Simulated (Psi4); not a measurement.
# CH3BO (Borane carbonyl) at PBE0/def2-QZVP (density fitting, sweep point 5)

Aim: the vertical singlet–triplet gap of CH3BO (Borane carbonyl) at PBE0/def2-QZVP (density fitting, sweep point 5), from 2 runs. 

Program for the calculation: Psi4 1.11.

## Step 1: Starting point

CH3BO has 6 atoms, charge 0, and is taken as a singlet. SMILES: `[BH3-]C#[O+]`. The shape is that of a GFN2-xTB optimisation.

Bond lengths: B1–C2 1.473 Å, C2–O3 1.142 Å, B1–H4 1.186 Å, B1–H5 1.187 Å, B1–H6 1.188 Å. Angles: B1–C2–O3 178.8°, C2–B1–H4 107.2°, C2–B1–H5 106.3°, C2–B1–H6 105.3°, H4–B1–H5 112.5°, H4–B1–H6 112.5°, H5–B1–H6 112.4°.

## Step 2: The energy at PBE0/def2-QZVP (density fitting, sweep point 5)

File ch3bo.in:

```
memory 1.6 GB

molecule mol {
  0 1
  B     -0.267820     0.395530    -0.192970
  C      0.482140    -0.749160     0.351570
  O      1.081050    -1.621230     0.782350
  H     -1.421210     0.151210    -0.065180
  H      0.052740     0.493160    -1.331590
  H      0.073090     1.330480     0.455820
  symmetry c1
}

set {
  basis def2-QZVP
  reference rks
  puream true
  scf_type df
  dft_radial_points 99
  dft_spherical_points 590
}

E = energy("pbe0")
```

Run with:

```
$ psi4 ch3bo.in ch3bo.out -n 1
```

ch3bo.out:

```text
[...]
  Running in c1 symmetry.
[...]
  Nuclear repulsion =   57.083946016465987
[...]
  Multiplicity = 1
[...]
  Nalpha       = 11
  Nbeta        = 11
[...]
    Number of basis functions: 261
[...]
   @DF-RKS iter   1:  -139.67415615556493   -4.98745e-01   2.24094e-03 ADIIS/DIIS
[...]
   @DF-RKS iter   8:  -139.86053724641710   -8.91254e-09   1.06293e-07 DIIS
[...]
    Orbital Energies [Eh]
    ---------------------
    Doubly Occupied:
       1A    -19.336984     2A    -10.394902     3A     -6.732841
       4A     -1.214767     5A     -0.688724     6A     -0.584330
       7A     -0.522582     8A     -0.522469     9A     -0.421814
      10A     -0.355516    11A     -0.355151
[...]
  @DF-RKS Final Energy:  -139.86053724641710
   => Energetics <=
    Nuclear Repulsion Energy =             57.0839460164659869
    One-Electron Energy =                -301.3545845541604535
    Two-Electron Energy =                 118.7899125281128647
    DFT Exchange-Correlation Energy =     -14.3798112368354669
    Empirical Dispersion Energy =           0.0000000000000000
    VV10 Nonlocal Energy =                  0.0000000000000000
    Total Energy =                       -139.8605372464170955
[...]
 Multipole Moments:
 ------------------------------------------------------------------------------------
     Multipole            Electronic (a.u.)      Nuclear  (a.u.)        Total (a.u.)
 ------------------------------------------------------------------------------------
 L = 1.  Multiply by 2.5417464519 to convert [e a0] to [Debye]
 Dipole X            :          2.0097068           -1.7884090            0.2212978
 Dipole Y            :         -3.0790854            2.7334902           -0.3455951
 Dipole Z            :          1.4615503           -1.3000125            0.1615378
 Magnitude           :                                                    0.4410252
[...]
```

Run time: 23 s. Hardware: 1 thread of AMD EPYC 9R45 (Zen 5), shared host; peak memory 1.1 GiB.

## Step 3: The triplet, same level

File calc.dat:

```
memory 1600 MB

molecule m {
  0 3
  B     -0.267820     0.395530    -0.192970
  C      0.482140    -0.749160     0.351570
  O      1.081050    -1.621230     0.782350
  H     -1.421210     0.151210    -0.065180
  H      0.052740     0.493160    -1.331590
  H      0.073090     1.330480     0.455820
  symmetry c1
}

set reference uks
set puream true
set scf_type df
set dft_radial_points 99
set dft_spherical_points 590
set maxiter 150

e_tot = energy('pbe0/def2-QZVP')
print_variables()
```

Run with:

```
$ psi4 calc.dat calc.out -n 1
```

calc.out:

```text
[...]
  Running in c1 symmetry.
[...]
  Nuclear repulsion =   57.083946016465987
[...]
  Multiplicity = 3
[...]
  Nalpha       = 12
  Nbeta        = 10
[...]
    Number of basis functions: 261
[...]
   @DF-UKS iter   1:  -139.45258234241894   -2.77171e-01   2.14292e-03 DIIS/ADIIS
[...]
   @DF-UKS iter  19:  -139.62448139890466   -6.67926e-07   6.05419e-07 DIIS
[...]
   @S^2 Observed:                2.015643581E+00
[...]
    Orbital Energies [Eh]
    ---------------------
    Alpha Occupied:
       1A    -19.266112     2A    -10.276145     3A     -6.798867
       4A     -1.152240     5A     -0.692235     6A     -0.548693
       7A     -0.490512     8A     -0.487745     9A     -0.456095
      10A     -0.429706    11A     -0.398720    12A     -0.119784
    Alpha Virtual:
      13A     -0.027247    14A      0.029457    15A      0.053824
      16A      0.055884    17A      0.058098    18A      0.100673
      19A      0.112653    20A      0.114598    21A      0.168141
      22A      0.169168    23A      0.225172    24A      0.262021
      25A      0.279145    26A      0.290109    27A      0.292362
[...]
  @DF-UKS Final Energy:  -139.62448139890466
   => Energetics <=
    Nuclear Repulsion Energy =             57.0839460164659869
    One-Electron Energy =                -301.7457358816752730
    Two-Electron Energy =                 119.4470193599272392
    DFT Exchange-Correlation Energy =     -14.4097108936225986
    Empirical Dispersion Energy =           0.0000000000000000
    VV10 Nonlocal Energy =                  0.0000000000000000
    Total Energy =                       -139.6244813989046634
[...]
 Multipole Moments:
 ------------------------------------------------------------------------------------
     Multipole            Electronic (a.u.)      Nuclear  (a.u.)        Total (a.u.)
 ------------------------------------------------------------------------------------
 L = 1.  Multiply by 2.5417464519 to convert [e a0] to [Debye]
 Dipole X            :          1.5196734           -1.7884090           -0.2687356
 Dipole Y            :         -2.0288705            2.7334902            0.7046197
 Dipole Z            :          1.1467306           -1.3000125           -0.1532819
 Magnitude           :                                                    0.7695473
[...]
```

Run time: 83 s. Hardware: 1 thread of AMD EPYC 9R45 (Zen 5), shared host; peak memory 1.1 GiB.

## Step 4: What came out

At PBE0/def2-QZVP (density fitting, sweep point 5):

| quantity | value |
| --- | --- |
| singlet: total energy | -139.86054 Eh |
| singlet: dipole moment | 1.12 D |
| singlet: HOMO energy | -9.66 eV |
| singlet: LUMO energy | -1.47 eV |
| singlet: HOMO–LUMO gap | 8.19 eV |
| triplet: total energy | -139.62448 Eh |
| triplet: dipole moment | 1.96 D |
| triplet: HOMO energy (highest over α and β) | -3.26 eV |
| triplet: ⟨S²⟩ | 2.016 |
| vertical energy of the triplet above the singlet | 6.423 eV |

**Reading.** At this shape the triplet lies 6.42 eV (148 kcal/mol) above the singlet.
